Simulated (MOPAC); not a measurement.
# MNDO (COSMO dichloromethane, electric field (0, 0, 0.1) V/angstrom) run of C3H4FNO (SMILES CC1=NC(F)O1)

Aim: a geometry optimisation of C3H4FNO. 

The calculation is run with MOPAC 23.2.5.

5 further runs of the same task are left out: 2 that didn't finish, 3 set aside as unsound or not needed.

## Step 1: The system as given

C3H4FNO: 10 atoms, total charge 0, spin state singlet. SMILES: `CC1=NC(F)O1`. Geometry: relaxed at GFN2-xTB. The run starts from this shape.

Bond lengths: C1–C2 1.465 Å, C2–N3 1.287 Å, N3–C4 1.453 Å, C4–F5 1.336 Å, C2–O6 1.372 Å, C4–O6 1.432 Å, C1–H7 1.086 Å, C1–H8 1.089 Å, C1–H9 1.089 Å, C4–H10 1.095 Å. Some angles: C1–C2–N3 134.1°, C1–C2–O6 125.2°, N3–C2–O6 100.7°, C2–N3–C4 85.5°, N3–C4–F5 116.4°, N3–C4–O6 90.4°, F5–C4–O6 112.3°, C2–O6–C4 83.3°, C2–C1–H7 109.2°, C2–C1–H8 109.6°.

## Step 2: A structure relaxation at MNDO (COSMO dichloromethane, electric field (0, 0, 0.1) V/angstrom)

c3h4fno.mop

```
MNDO EPS=8.93 CYCLES=200 GNORM=0.1 FIELD=(0,0,0.1) EF AUX(PRECISION=6) T=10M THREADS=1
C3H4FNO optimise

C     0.000000  0    0.000000  0    0.000000  0   0   0   0
C     1.464631  1    0.000000  0    0.000000  0   1   0   0
N     1.287269  1  134.054160  1    0.000000  0   2   1   0
C     1.452883  1   85.531340  1  176.983760  1   3   2   1
F     1.336046  1  116.442800  1  116.674820  1   4   3   2
O     1.371704  1  100.684310  1   -1.397400  1   2   3   4
H     1.085669  1  109.223410  1    0.782700  1   1   2   3
H     1.088996  1  110.356800  1  120.530790  1   1   7   2
H     1.089215  1  110.252440  1  119.159610  1   1   7   8
H     1.094715  1  108.858910  1  125.321720  1   4   5   6
```

The run is started by

```
mopac c3h4fno.mop
```

c3h4fno.out:

```text
MOPAC v23.2.5
MNDO CALCULATION RESULTS
[...]
 *  GNORM      - EXIT WHEN GRADIENT NORM DROPS BELOW 0.100
[...]
           Empirical Formula: C3 H4 N O F  =    10 atoms
      MOLECULAR POINT GROUP   :   C1
[...]
 CYCLE:     1 TIME:   0.000 TIME LEFT: 10.00M  GRAD.:   198.057 HEAT: -55.32377
[...]
 CYCLE:    30 TIME:   0.008 TIME LEFT: 10.00M  GRAD.:     0.069 HEAT: -63.74967
[...]
     SCF FIELD WAS ACHIEVED
[...]
          FINAL HEAT OF FORMATION =        -63.74967 KCAL/MOL =    -266.72864 KJ/MOL
          VAN DER WAALS AREA      =        115.18 SQUARE ANGSTROMS
          DIELECTRIC ENERGY       =         -0.28667 EV
          COSMO AREA              =        115.18 SQUARE ANGSTROMS
          COSMO VOLUME            =         98.85 CUBIC ANGSTROMS
          GRADIENT NORM           =          0.06877          =       0.02175 PER ATOM
          IONIZATION POTENTIAL    =         11.462274 EV
          HOMO LUMO ENERGIES (EV) =        -11.462 -0.015
          NO. OF FILLED LEVELS    =         17
          MOLECULAR WEIGHT        =         89.0691         POINT GROUP:  C1
[...]
                             CARTESIAN COORDINATES
   1    C        0.000000000     0.000000000     0.000000000
   2    C        1.489888521     0.000000000     0.000000000
   3    N        2.447796392     0.921549432     0.000000000
   4    C        3.443872080    -0.207240914     0.075160502
   5    F        4.198612881    -0.345933246    -1.017574126
   6    O        2.303524446    -1.119235879     0.017577400
   7    H       -0.389451439     1.035793875     0.062124586
   8    H       -0.387877940    -0.574684005     0.866072096
   9    H       -0.383750599    -0.464785418    -0.931730555
  10    H        4.040947538    -0.287085116     1.019310047
           Empirical Formula: C3 H4 N O F  =    10 atoms
[...]
              NET ATOMIC CHARGES AND DIPOLE CONTRIBUTIONS
  ATOM NO.   TYPE          CHARGE      No. of ELECS.   s-Pop       p-Pop
    1          C           0.078381        3.9216     1.20317     2.71845
    2          C           0.200204        3.7998     1.26717     2.53263
    3          N          -0.366016        5.3660     1.80690     3.55912
    4          C           0.367752        3.6322     1.23306     2.39918
    5          F          -0.212124        7.2121     1.88274     5.32938
    6          O          -0.314126        6.3141     1.86627     4.44786
    7          H           0.038801        0.9612     0.96120
    8          H           0.034715        0.9653     0.96529
    9          H           0.049740        0.9503     0.95026
   10          H           0.122674        0.8773     0.87733
 DIPOLE           X         Y         Z       TOTAL
 POINT-CHG.    -2.389    -0.128     1.677     2.921
 HYBRID         0.086    -0.700     0.102     0.713
 SUM           -2.303    -0.828     1.779     3.026
[...]
 * JOB ENDED NORMALLY *
[...]
```

It took 0.18 s on 1 thread of Arm Neoverse V1, shared host.

Steps, from the record of the run:

```csv
step,energy from the first frame kept (eV)
0,0.0000
2,-0.3180
4,-0.3560
6,-0.3643
8,-0.3649
10,-0.3651
12,-0.3651
14,-0.3651
16,-0.3652
18,-0.3652
20,-0.3656
22,-0.3655
24,-0.3650
26,-0.3651
28,-0.3652
29,-0.3654
```

After the run. Bond lengths: C1–C2 1.490 Å, C2–N3 1.329 Å, N3–C4 1.507 Å, C4–F5 1.335 Å, C2–O6 1.384 Å, C4–O6 1.461 Å, C1–H7 1.108 Å, C1–H8 1.109 Å, C1–H9 1.110 Å, C4–H10 1.120 Å. Some angles: C1–C2–N3 136.1°, C1–C2–O6 126.0°, N3–C2–O6 97.9°, C2–N3–C4 87.5°, N3–C4–F5 114.2°, N3–C4–O6 87.1°, F5–C4–O6 110.1°, C2–O6–C4 87.4°, C2–C1–H7 110.6°, C2–C1–H8 110.5°.

## Step 3: Summary of results

At MNDO (COSMO dichloromethane, electric field (0, 0, 0.1) V/angstrom):

| quantity | value |
| --- | --- |
| dipole moment | 3.03 D |
| HOMO–LUMO gap | 11.45 eV |
| heat of formation | -63.7 kcal/mol |

In words: At the final geometry: Bond lengths: C1–C2 1.490 Å, C2–N3 1.329 Å, N3–C4 1.507 Å, C4–F5 1.335 Å, C2–O6 1.384 Å, C4–O6 1.461 Å, C1–H7 1.108 Å, C1–H8 1.109 Å, C1–H9 1.110 Å, C4–H10 1.120 Å. Some angles: C1–C2–N3 136.1°, C1–C2–O6 126.0°, N3–C2–O6 97.9°, C2–N3–C4 87.5°, N3–C4–F5 114.2°, N3–C4–O6 87.1°, F5–C4–O6 110.1°, C2–O6–C4 87.4°, C2–C1–H7 110.6°, C2–C1–H8 110.5°. The optimisation took 29 steps and changed the energy by -0.365 eV.
